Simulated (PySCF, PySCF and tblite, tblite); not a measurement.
# 2-chloro-3-methylbutane (C₅H₁₁Cl): a path driven as rotation about a bond, and NMR exchange

Aim: the barrier and rate of rotation about a bond in 2-chloro-3-methylbutane (C₅H₁₁Cl) (`CC(C)[C@H](C)Cl`), and what it does to NMR lines.

Programs: PySCF 2.14.0 with density-fitted response routines of our own, and tblite 0.8.0. All values are computed, except where a source is named. Atoms count from 0 throughout.

## 1. The starting structure

17 atoms, charge 0, multiplicity 1; geometry from: force field or distance geometry start.

Bonds of the start (Å): C0–C1 1.52, C0–H6 1.10, C0–H7 1.09, C0–H8 1.09, C1–C2 1.53, C1–C3 1.55, C1–H9 1.11, C2–H10 1.11, C2–H11 1.09, C2–H12 1.09, C3–C4 1.54, C3–Cl5 1.79, C3–H13 1.09, C4–H14 1.10, C4–H15 1.09, C4–H16 1.09.

## 2. GFN2-xTB relaxation, start minimum

Job settings and geometry (Å):

```
{"job": {"xc": "GFN2-xTB", "basis": "xTB", "kind": "relax"}, "charge": 0, "multiplicity": 1}
C     -1.417000     1.292200    -0.234500
C     -0.508500     0.187700     0.277000
C     -1.012900    -1.166300    -0.231000
C      0.973000     0.434600    -0.115300
C      1.916100    -0.692300     0.337600
Cl     1.570600     1.960600     0.610000
H     -2.469900     1.085100     0.013500
H     -1.347600     1.394600    -1.318300
H     -1.178500     2.262100     0.211000
H     -0.587700     0.164700     1.386300
H     -2.091400    -1.284400    -0.014900
H     -0.507300    -2.004300     0.242000
H     -0.895600    -1.243500    -1.308500
H      1.056600     0.550100    -1.195400
H      2.955900    -0.429300     0.105200
H      1.695000    -1.623200    -0.184200
H      1.842400    -0.876500     1.409700
```

Launch:

```sh
> OMP_NUM_THREADS=1 python ens_run.py task.json out
```

The driver reads the study from task.json and runs its stages one after another.

The log of the run:

```text
step      E/eV     max force
  0    -568.04591    0.858
  1    -568.07125    0.411
  2    -568.07804    0.201
  3    -568.08404    0.196
  4    -568.08753    0.197
  5    -568.09053    0.158
  6    -568.09236    0.140
  7    -568.09372    0.119
  8    -568.09480    0.095
  9    -568.09563    0.073
 10    -568.09612    0.046
 11    -568.09645    0.054
 12    -568.09679    0.061
 13    -568.09719    0.058
 14    -568.09755    0.040
 15    -568.09783    0.034
 16    -568.09804    0.038
 17    -568.09822    0.034
 18    -568.09835    0.023
 19    -568.09845    0.022
 20    -568.09855    0.029
 21    -568.09866    0.035
 22    -568.09880    0.032
 23    -568.09892    0.028
 24    -568.09903    0.032
 25    -568.09914    0.035
 26    -568.09925    0.029
 27    -568.09935    0.021
 28    -568.09945    0.026
 29    -568.09957    0.030
 30    -568.09970    0.029
 31    -568.09982    0.030
 32    -568.09992    0.023
 33    -568.09999    0.021
 34    -568.10005    0.020
 35    -568.10010    0.020
 36    -568.10016    0.020
 37    -568.10023    0.020
 38    -568.10029    0.024
 39    -568.10035    0.020
 40    -568.10039    0.015
 41    -568.10042    0.013
 42    -568.10046    0.015
 43    -568.10049    0.016
 44    -568.10053    0.011
 45    -568.10054    0.007
 46    -568.10055    0.006
 47    -568.10056    0.005
 48    -568.10056    0.006
 49    -568.10057    0.005
 50    -568.10057    0.006
 51    -568.10058    0.006
 52    -568.10059    0.007
 53    -568.10059    0.006
 54    -568.10060    0.005
 55    -568.10060    0.005
 56    -568.10060    0.005
 57    -568.10061    0.005
 58    -568.10061    0.004
 59    -568.10061    0.005
 60    -568.10062    0.005
 61    -568.10062    0.005
 62    -568.10062    0.004
 63    -568.10062    0.002
```

Relaxing gained 0.055 eV and moved the atoms by 0.06 Å on average (rms).

## 3. Relaxed scan, rotation

Job settings and geometry (Å):

```
{"job": {"xc": "GFN2-xTB", "basis": "xTB", "coordinate": [["t", [0, 1, 3, 4], 0.1111111111111111], ["t", [0, 1, 3, 5], 0.1111111111111111], ["t", [0, 1, 3, 13], 0.1111111111111111], ["t", [2, 1, 3, 4], 0.1111111111111111], ["t", [2, 1, 3, 5], 0.1111111111111111], ["t", [2, 1, 3, 13], 0.1111111111111111], ["t", [9, 1, 3, 4], 0.1111111111111111], ["t", [9, 1, 3, 5], 0.1111111111111111], ["t", [9, 1, 3, 13], 0.1111111111111111]], "kind": "drive"}, "charge": 0, "multiplicity": 1}
C     -1.405940     1.294757    -0.228394
C     -0.511062     0.171154     0.293004
C     -1.011047    -1.171371    -0.242390
C      0.947516     0.405251    -0.110866
C      1.902965    -0.687350     0.337430
Cl     1.515063     1.950897     0.614915
H     -2.430671     1.141543     0.101104
H     -1.392972     1.314417    -1.316451
H     -1.069267     2.260506     0.138318
H     -0.563853     0.157419     1.387049
H     -2.074733    -1.270838    -0.040707
H     -0.499952    -2.005303     0.229730
H     -0.860438    -1.231231    -1.318296
H      1.017153     0.551992    -1.192585
H      2.930490    -0.387728     0.144642
H      1.707800    -1.606193    -0.209368
H      1.791949    -0.875889     1.402956
```

The log of the run:

```text
point  coordinate     E/eV
  0    -70.800     -568.08035
  1    -85.700     -568.04389
  2   -100.700     -567.99586
  3   -116.000     -567.96464
  4   -131.400     -567.97618
  5   -146.600     -568.02506
  6   -161.400     -568.07693
  7   -176.100     -568.09882
```

The highest point is number 3, 2.7 kcal/mol above the first.

## 4. Nudged elastic band, leg 1

Changed since step 3:

```diff
@@ -1,2 +1,2 @@
-{"job": {"xc": "GFN2-xTB", "basis": "xTB", "coordinate": [["t", [0, 1, 3, 4], 0.1111111111111111], ["t", [0, 1, 3, 5], 0.1111111111111111], ["t", [0, 1, 3, 13], 0.1111111111111111], ["t", [2, 1, 3, 4], 0.1111111111111111], ["t", [2, 1, 3, 5], 0.1111111111111111], ["t", [2, 1, 3, 13], 0.1111111111111111], ["t", [9, 1, 3, 4], 0.1111111111111111], ["t", [9, 1, 3, 5], 0.1111111111111111], ["t", [9, 1, 3, 13], 0.1111111111111111]], "kind": "drive"}, "charge": 0, "multiplicity": 1}
+{"job": {"xc": "GFN2-xTB", "basis": "xTB", "kind": "neb"}, "charge": 0, "multiplicity": 1}
 C     -1.405940     1.294757    -0.228394
```

The log of the run:

```text
image   E - E0 / eV
  0       0.0000
  1       0.0330
  2       0.0876
  3       0.1368
  4       0.0990
  5       0.0250
  6       0.0011
```

The highest point is number 3, 3.2 kcal/mol above the first.

## 5. Saddle search, leg 1

Job settings and geometry (Å):

```
{"job": {"xc": "GFN2-xTB", "basis": "xTB", "kind": "saddle"}, "charge": 0, "multiplicity": 1}
C     -1.286796     1.253370     0.167349
C     -0.493312    -0.050403     0.155289
C     -1.205956    -1.085781    -0.716111
C      0.974414     0.099983    -0.308823
C      1.962131    -0.363910     0.749485
Cl     1.407122     1.785354    -0.758114
H     -2.294636     1.063195     0.532134
H     -1.354834     1.675694    -0.831862
H     -0.819308     1.983847     0.822263
H     -0.469496    -0.426491     1.184461
H     -2.217103    -1.248702    -0.351499
H     -0.678001    -2.037442    -0.701350
H     -1.268233    -0.740724    -1.746033
H      1.127579    -0.463135    -1.232636
H      2.984696    -0.226830     0.407075
H      1.803764    -1.420572     0.959710
H      1.827968     0.202548     1.668663
```

The log of the run:

```text
step      E/eV     max force
  0    -567.96386   0.0368
  1    -567.96385   0.0520
  2    -567.96395   0.0070
  3    -567.96396   0.0020
lowest wavenumbers (cm-1): -70.7 227.6 246.5 247.0 272.0 283.2
```

Point group C1; 1 imaginary mode, 71i cm⁻¹, carried by C2, C0, C4, Cl5. Steps downhill from it reached both ends.

## 6. Shieldings, start: PBE0/pcSseg-1

Job settings and geometry (Å):

```
{"job": {"kind": "nmr", "xc": "PBE0", "basis": "pcSseg-1", "pop": false}, "charge": 0, "multiplicity": 1}
C     -1.405940     1.294757    -0.228394
C     -0.511062     0.171154     0.293004
C     -1.011047    -1.171371    -0.242390
C      0.947516     0.405251    -0.110866
C      1.902965    -0.687350     0.337430
Cl     1.515063     1.950897     0.614915
H     -2.430671     1.141543     0.101104
H     -1.392972     1.314417    -1.316451
H     -1.069267     2.260506     0.138318
H     -0.563853     0.157419     1.387049
H     -2.074733    -1.270838    -0.040707
H     -0.499952    -2.005303     0.229730
H     -0.860438    -1.231231    -1.318296
H      1.017153     0.551992    -1.192585
H      2.930490    -0.387728     0.144642
H      1.707800    -1.606193    -0.209368
H      1.791949    -0.875889     1.402956
```

The log of the run:

```text
coarse grid: 13880 points
cycle   1  E = -656.8425549471  dE =  3.997e-01  |g| = 4.117e-01  |ddm| = 3.406e+00
cycle   2  E = -656.8416679345  dE =  8.870e-04  |g| = 4.361e-01  |ddm| = 7.395e-01
cycle   3  E = -656.8883379422  dE = -4.667e-02  |g| = 3.550e-02  |ddm| = 3.524e-01
cycle   4  E = -656.8885624049  dE = -2.245e-04  |g| = 1.964e-02  |ddm| = 5.185e-02
cycle   5  E = -656.8886498533  dE = -8.745e-05  |g| = 4.174e-03  |ddm| = 1.947e-02
cycle   6  E = -656.8886539377  dE = -4.084e-06  |g| = 1.643e-03  |ddm| = 6.906e-03
final grid: 126880 points
cycle   7  E = -656.9247514531  dE = -4.607e-05  |g| = 1.028e-02  |ddm| = 3.110e-02
cycle   8  E = -656.9247356004  dE =  1.585e-05  |g| = 1.284e-02  |ddm| = 2.065e-02
cycle   9  E = -656.9247781451  dE = -4.254e-05  |g| = 1.328e-03  |ddm| = 1.278e-02
cycle  10  E = -656.9247785166  dE = -3.715e-07  |g| = 2.716e-04  |ddm| = 1.590e-03
cycle  11  E = -656.9247785334  dE = -1.674e-08  |g| = 5.899e-05  |ddm| = 2.237e-04
cycle  12  E = -656.9247785341  dE = -7.565e-10  |g| = 1.796e-05  |ddm| = 7.674e-05
converged SCF energy = -656.9247785341

GIAO shielding tensors (ppm)
atom      isotropic    diamagn.    paramagn.     s11        s22        s33       span
  0 C      162.531     246.775     -84.244    147.700    153.583    186.310     38.610
  1 C      144.942     246.373    -101.431    131.532    141.996    161.298     29.766
  2 C      165.276     248.245     -82.970    152.734    157.660    185.433     32.698
  3 C      116.908     246.785    -129.876     84.056    119.503    147.166     63.110
  4 C      160.405     247.022     -86.617    144.285    153.821    183.109     38.824
  5 Cl     769.697    1147.876    -378.179    596.418    664.132   1048.540    452.123
  6 H       30.775      29.827       0.948     26.390     28.094     37.841     11.451
  7 H       31.151      30.418       0.733     28.079     28.589     36.786      8.706
  8 H       29.565      29.840      -0.275     23.378     30.791     34.526     11.149
  9 H       30.252      32.329      -2.077     27.910     29.055     33.791      5.882
 10 H       30.677      30.406       0.271     25.949     28.494     37.588     11.639
 11 H       30.463      31.187      -0.724     25.103     29.681     36.606     11.503
 12 H       31.207      31.197       0.010     27.877     28.896     36.848      8.971
 13 H       28.364      31.698      -3.334     25.518     27.569     32.005      6.487
 14 H       30.034      29.079       0.955     25.177     28.387     36.539     11.362
 15 H       30.190      30.356      -0.166     24.581     29.295     36.695     12.114
 16 H       30.390      30.037       0.353     27.418     28.194     35.559      8.141
```

It took 19 s on 1 thread of Arm Neoverse V1, shared host; peak memory 0.77 GiB.

This run: HOMO -8.21 eV, LUMO 0.97 eV; dipole 2.20 D.

(Continued in part 2 of 2.)
